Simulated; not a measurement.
Program: an electronic-structure code.

Input:

```yaml
crystal:
  periodic: [false, false, false]
  atoms:
    - { symbol: C, position_ang: [-1.894952, -0.188251, 0.25281] }
    - { symbol: C, position_ang: [-0.61557, -0.411462, -0.150191] }
    - { symbol: C, position_ang: [-0.301075, -0.815147, -1.564733] }
    - { symbol: S, position_ang: [-1.368311, -0.999115, -2.787865] }
    - { symbol: C, position_ang: [0.581033, -0.244459, 0.811589] }
    - { symbol: C, position_ang: [1.398179, 1.048298, 0.503416] }
    - { symbol: H, position_ang: [-2.150322, 0.105622, 1.283658] }
    - { symbol: H, position_ang: [-2.72273, -0.304816, -0.469641] }
    - { symbol: H, position_ang: [0.792808, -0.99297, -1.708058] }
    - { symbol: H, position_ang: [1.250303, -1.126317, 0.718033] }
    - { symbol: H, position_ang: [0.213258, -0.208405, 1.856968] }
    - { symbol: H, position_ang: [2.256009, 1.134547, 1.196655] }
    - { symbol: H, position_ang: [0.762231, 1.945723, 0.618235] }
    - { symbol: H, position_ang: [1.786238, 1.027653, -0.531977] }
basis:
  gaussian: { orbitals: STO-3G }
hamiltonian:
  xc: pbe
  dispersion: d4
neb:
  order_check: false
  images: 0
  f_tol: 0.5
  max_iterations: 8
  final_atoms:
    - { symbol: C, position_ang: [-1.86722486, -0.77489253, -0.15718112] }
    - { symbol: C, position_ang: [-0.69127354, 0.2524052, -0.17463266] }
    - { symbol: C, position_ang: [-0.85695071, -0.76473927, -1.28470273] }
    - { symbol: S, position_ang: [-0.31352124, -1.4149256, -2.64884307] }
    - { symbol: C, position_ang: [0.47209362, 0.12712616, 0.83920531] }
    - { symbol: C, position_ang: [1.77964833, 0.77162471, 0.29466399] }
    - { symbol: H, position_ang: [-1.82502246, -1.59320646, 0.58389143] }
    - { symbol: H, position_ang: [-2.88911747, -0.3979825, -0.33907078] }
    - { symbol: H, position_ang: [-0.96935766, 1.29867098, -0.4092766] }
    - { symbol: H, position_ang: [0.64975308, -0.94628668, 1.05655083] }
    - { symbol: H, position_ang: [0.18249483, 0.61586221, 1.79428735] }
    - { symbol: H, position_ang: [2.59848702, 0.67167989, 1.03141675] }
    - { symbol: H, position_ang: [1.62684393, 1.84705206, 0.087746] }
    - { symbol: H, position_ang: [2.09024613, 0.27851284, -0.64515571] }
  initial_path:
    images:
      - { positions_ang: [[-1.894952, -0.188251, 0.25281], [-0.61557, -0.411462, -0.150191], [-0.301075, -0.815147, -1.564733], [-1.368311, -0.999115, -2.787865], [0.581033, -0.244459, 0.811589], [1.398179, 1.048298, 0.503416], [-2.150322, 0.105622, 1.283658], [-2.72273, -0.304816, -0.469641], [0.792808, -0.99297, -1.708058], [1.250303, -1.126317, 0.718033], [0.213258, -0.208405, 1.856968], [2.256009, 1.134547, 1.196655], [0.762231, 1.945723, 0.618235], [1.786238, 1.027653, -0.531977]] }
      - { positions_ang: [[-1.86334677, -0.20845614, 0.2375808], [-0.60699685, -0.43394924, -0.16077136], [-0.29550745, -0.88006665, -1.56276416], [-1.31179592, -1.07899896, -2.8110003], [0.58155766, -0.26718745, 0.78852122], [1.40565314, 1.01039168, 0.47425618], [-2.11457733, 0.12795674, 1.25264913], [-2.70211887, -0.31027434, -0.47105801], [0.61858328, -0.61656699, -1.48973176], [1.23725764, -1.15080751, 0.73194619], [0.21411114, -0.2083179, 1.84282179], [2.25834955, 1.09950911, 1.18078505], [0.76582392, 1.91755206, 0.55973288], [1.80010585, 0.97011659, -0.54406863]] }
      - { positions_ang: [[-1.83174155, -0.22866129, 0.22235159], [-0.5984237, -0.45643648, -0.17135173], [-0.28993989, -0.94498629, -1.56079533], [-1.25528084, -1.15888292, -2.83413561], [0.58208232, -0.28991591, 0.76545345], [1.41312729, 0.97248536, 0.44509636], [-2.07883265, 0.15029149, 1.22164025], [-2.68150775, -0.31573269, -0.47247502], [0.44435857, -0.24016399, -1.27140552], [1.22421228, -1.17529802, 0.74585938], [0.21496427, -0.20823079, 1.82867557], [2.26069011, 1.06447122, 1.16491509], [0.76941684, 1.88938112, 0.50123076], [1.81397371, 0.91258019, -0.55616025]] }
      - { positions_ang: [[-1.80013632, -0.24886643, 0.20712239], [-0.58985055, -0.47892371, -0.18193209], [-0.28437234, -1.00990594, -1.55882649], [-1.19876577, -1.23876688, -2.85727091], [0.58260698, -0.31264436, 0.74238567], [1.42060143, 0.93457904, 0.41593653], [-2.04308798, 0.17262623, 1.19063138], [-2.66089662, -0.32119103, -0.47389202], [0.27013385, 0.13623902, -1.05307928], [1.21116692, -1.19978854, 0.75977256], [0.21581741, -0.20814369, 1.81452936], [2.26303066, 1.02943334, 1.14904514], [0.77300976, 1.86121017, 0.44272864], [1.82784156, 0.85504378, -0.56825188]] }
      - { positions_ang: [[-1.82249917, -0.42420846, 0.08568789], [-0.62365822, -0.23514741, -0.17949895], [-0.47523179, -0.92818372, -1.4674519], [-0.90368426, -1.29748645, -2.78779496], [0.54576919, -0.16605419, 0.77465889], [1.54028373, 0.88026093, 0.37551235], [-1.97039947, -0.41598466, 0.98838473], [-2.73697024, -0.34678819, -0.42895161], [-0.14302999, 0.52371634, -0.83847839], [1.02402897, -1.11528792, 0.85869865], [0.20470988, 0.06652494, 1.80778202], [2.37484945, 0.91018219, 1.10983567], [1.05762115, 1.8564908, 0.32440109], [1.91530975, 0.6628668, -0.59388649]] }
      - { positions_ang: [[-1.84486201, -0.5995505, -0.03574661], [-0.65746588, 0.00862889, -0.1770658], [-0.66609125, -0.8464615, -1.37607732], [-0.60860275, -1.35620603, -2.71831902], [0.5089314, -0.01946401, 0.8069321], [1.65996603, 0.82594282, 0.33508817], [-1.89771097, -1.00459556, 0.78613808], [-2.81304385, -0.37238534, -0.38401119], [-0.55619382, 0.91119366, -0.6238775], [0.83689102, -1.0307873, 0.95762474], [0.19360235, 0.34119358, 1.80103469], [2.48666824, 0.79093104, 1.07062621], [1.34223254, 1.85177143, 0.20607355], [2.00277794, 0.47068982, -0.6195211]] }
      - { positions_ang: [[-1.86722486, -0.77489253, -0.15718112], [-0.69127354, 0.2524052, -0.17463266], [-0.85695071, -0.76473927, -1.28470273], [-0.31352124, -1.4149256, -2.64884307], [0.47209362, 0.12712616, 0.83920531], [1.77964833, 0.77162471, 0.29466399], [-1.82502246, -1.59320646, 0.58389143], [-2.88911747, -0.3979825, -0.33907078], [-0.96935766, 1.29867098, -0.4092766], [0.64975308, -0.94628668, 1.05655083], [0.18249483, 0.61586221, 1.79428735], [2.59848702, 0.67167989, 1.03141675], [1.62684393, 1.84705206, 0.087746], [2.09024613, 0.27851284, -0.64515571]] }
```

Command:

```bash
$ dft run input.yaml --threads 1 --pin off --max-ram 2048MiB --backend cpu --events-out ev --progress --plain --runs-dir out
```

Question: What does the program answer?

Answer: The input was rejected before any iteration.

```
Error: 2 input errors — fix all and re-run
  1. invalid value for `neb.images`: must be ≥ 1; got 0
  2. invalid value for `neb.initial_path`: its number of entries is 7 where neb.images is 0 — a listed band holds both endpoints and every movable image in path order, neb.images + 2 = 2 entries, and is never re-spaced: set neb.images to 5, or list 2 entries
```

Run time: the PBE-D4/STO-3G path search behind this (14 atoms in its input) lasted 0.03 s of wall time on one thread of Arm Neoverse V1. The host was shared with other jobs. The program was a development build.
